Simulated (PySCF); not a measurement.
**SiO (SMILES O=[Si]): CCSDTQ/STO-6G**

Aim: the energy change on altering one bond length of SiO at CCSDTQ/STO-6G, from 2 runs. 

Program for the calculation: PySCF 2.14.0.

24 further runs of the same task are left out: 13 that didn't finish, 11 set aside as unsound or not needed.

## 1. The molecule

The species is SiO (2 atoms), meant as a singlet with charge 0. SMILES: `O=[Si]`. The shape is that of a PBE0-D4/def2-TZVP optimisation.

Bond lengths: O1–Si2 1.509 Å.

## 2. A single-point energy at CCSDTQ/STO-6G

File run.py:

```python
from pyscf import gto, cc

system = gto.M(
    atom=[
    ('O', (-0.640700, 0.231500, -0.324000)),
    ('Si', (0.640700, -0.231500, 0.324000)),
],
    basis='sto-6g',
    spin=0,
    max_memory=1860,
    verbose=3,
)

mf = system.RHF()
mf.conv_tol = 1e-10
mf.kernel()
if not mf.converged:
    mf = mf.newton().run(mf.mo_coeff, mf.mo_occ)

mycc = cc.CCSDTQ(mf, frozen=6)
mycc.kernel()
energy = mycc.e_tot
print('Final energy', energy)
```

Run with:

```
$ OMP_NUM_THREADS=1 python run.py
```

Output:

```text
converged SCF energy = -362.392821275202
_make_eris_incore_RCCSDTQ

WARN: A large `blksize` is being used, which may cause large memory consumption
      for storing contraction intermediates. If memory is sufficient, consider using
      `pyscf.cc.rccsdtq_highm.RCCSDTQ` instead.

RCCSDTQ converged
E(RCCSDTQ) = -362.5397331264451   E_corr = -0.1469118512433149
E_corr(same-spin) = -0.0320273202465742
E_corr(oppo-spin) = -0.114884530996741
Final energy -362.5397331264451
```

Run time: 1.9 s. Hardware: 1 thread of Intel Xeon Platinum 8488C (Sapphire Rapids), shared host; peak memory 0.12 GiB.

## 3. The distorted shape

File input.xyz:

```xyz
2
OSi
O     -0.897003     0.324108    -0.453612
Si     0.640700    -0.231500     0.324000
```

File calc.py:

```python
from pyscf import gto, cc

mol = gto.M(
    atom='input.xyz',
    verbose=3,
    max_memory=1860,
    basis='sto-6g',
    charge=0,
)

myscf = mol.RHF()
myscf.conv_tol = 1e-10
myscf.kernel()
if not myscf.converged:
    myscf = myscf.newton().run(myscf.mo_coeff, myscf.mo_occ)

mycc = cc.CCSDTQ(myscf, frozen=6)
mycc.kernel()
energy = mycc.e_tot
print('E(%s) = %.9f' % ('CCSDTQ', energy))
```

Run with:

```
$ OMP_NUM_THREADS=1 python calc.py
```

Output:

```text
converged SCF energy = -362.288408004013
_make_eris_incore_RCCSDTQ

WARN: A large `blksize` is being used, which may cause large memory consumption
      for storing contraction intermediates. If memory is sufficient, consider using
      `pyscf.cc.rccsdtq_highm.RCCSDTQ` instead.

RCCSDTQ converged
E(RCCSDTQ) = -362.487608034232   E_corr = -0.1992000302191733
E_corr(same-spin) = -0.0440519396082274
E_corr(oppo-spin) = -0.155148090610946
E(CCSDTQ) = -362.487608034
```

Wall time 2.3 s (1 thread of Intel Xeon Platinum 8488C (Sapphire Rapids), shared host); peak memory 0.12 GiB.

## 4. Summary of results

At CCSDTQ/STO-6G, 6 core orbitals frozen:

| quantity | value |
| --- | --- |
| first shape: total energy | -362.53973 Eh |
| first shape: dipole moment (Hartree–Fock density) | 2.02 D |
| first shape: HOMO energy (Hartree–Fock orbitals) | -7.76 eV |
| first shape: LUMO energy (Hartree–Fock orbitals) | 7.92 eV |
| first shape: HOMO–LUMO gap (Hartree–Fock orbitals) | 15.68 eV |
| first shape: correlation energy (6 core orbitals frozen) | -146.9 mEh |
| first shape: T1 diagnostic | 0.028 |
| distorted shape: total energy | -362.48761 Eh |
| distorted shape: dipole moment (Hartree–Fock density) | 2.87 D |
| distorted shape: HOMO energy (Hartree–Fock orbitals) | -6.13 eV |
| distorted shape: LUMO energy (Hartree–Fock orbitals) | 6.31 eV |
| distorted shape: HOMO–LUMO gap (Hartree–Fock orbitals) | 12.44 eV |
| distorted shape: correlation energy (6 core orbitals frozen) | -199.2 mEh |
| distorted shape: T1 diagnostic | 0.068 |
| energy change with the O1–Si2 bond stretched from 1.509 to 1.811 Å | 1.418 eV |

In words: With the O1–Si2 bond stretched from 1.509 to 1.811 Å the energy rises by 1.42 eV (33 kcal/mol). The first shape isn't relaxed at this level, so the change isn't measured from a minimum. The minimal basis adds a large error of its own.
